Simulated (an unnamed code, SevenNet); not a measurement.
For HgI (I4/mmm, No. 139), the machine-learned potential SevenNet-0 (trained on PBE and PBE+U data) gives:

```
Item                              Result
------------------------------  --------
equilibrium lattice constant a   5.293 Å
lattice parameter c             11.840 Å
```

Q: What does HSE06 (plane waves, PAW; the unnamed code) give for the same quantities?

A: 
- lattice constant a: 5.239 Å (shrinks by 1.0 %)
- lattice parameter c: 11.737 Å (shrinks by 0.9 %)

Changes are worked out from the printed values.

Unless a cell is named, each level is at its own relaxed cell (SevenNet-0 41.46, HSE06 40.27 Å³/atom).

Levels without +SOC leave out spin–orbit coupling, which shifts energies and cells of such heavy elements.

The unnamed code's density-functional and Hartree–Fock values are scalar-relativistic unless marked +SOC, with PAW data made under PBE.
